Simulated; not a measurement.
A run for the program: R-B3LYP/def2-TZVPPD on NH3 (SMILES N) with ghost functions, monomers drawn apart or pushed together. Files ending in .json are basis or fitting sets from the Basis Set Exchange.

Input:
```yaml
crystal:
  periodic: [false, false, false]
  atoms:
    - {symbol: N, position_ang: [-1.02006540, 0.55603473, 3.26905990]}
    - {symbol: H, position_ang: [-2.01339306, 0.36978831, 3.18183889]}
    - {symbol: H, position_ang: [-0.67587222, 0.07044233, 4.09047784]}
    - {symbol: H, position_ang: [-0.89416670, 1.55238664, 3.41198157]}
basis:
  gaussian:
    orbitals: def2-TZVPPD.json
    ghost_atoms:
      - {symbol: Ga, position_ang: [0.47028930, -0.36793714, 0.77091002]}
      - {symbol: H, position_ang: [0.08717462, -1.90124178, 0.83917580]}
      - {symbol: H, position_ang: [-0.28102932, 0.54110830, -0.28343333]}
      - {symbol: H, position_ang: [1.92853494, 0.05567303, 1.21425464]}
hamiltonian:
  xc: {name: B3LYP}
scf: {lower_state_search: off}
```

It printed:

```
WARN dft: RAYON_NUM_THREADS=2 ignored (pool sized by the plan → 2); use --threads N
Functional definition: B3LYP
these checks for a lower state are left out or cut short: stability, starts, cluster_reference, orbital_swaps, neighbouring_geometries, increment
integrals: 0.08 GiB planned
882 factors; their error is unknown
mean field: 0.73 GiB planned
mean field evaluation 1: about -1533.4337 eV, gradient 5.9e1 eV
mean field evaluation 2: about -1521.8744 eV, gradient 8.8e1 eV
mean field evaluation 4: about -1539.9015 eV, gradient 5.4e-1 eV
mean field evaluation 8: about -1539.9026 eV, gradient 2.5e-1 eV
mean field -1539.90264911 eV, -56.5903785712 hartree, gradient 3.8e-6 eV, S^2 0.000000; 0 other end points of the search recorded, 0 dependent functions left out
reference -1539.90285516 eV, -56.5903861433 hartree; 5, 5 occupied and 188, 188 virtual orbitals, 882 factors
Total energy: -1539.90285516 eV, -56.5903861433 hartree
Checks for a lower state left out: stability, starts, cluster_reference, orbital_swaps, neighbouring_geometries, increment
```

Self-consistency was reached.

Cost: roughly 2.0 core-seconds.
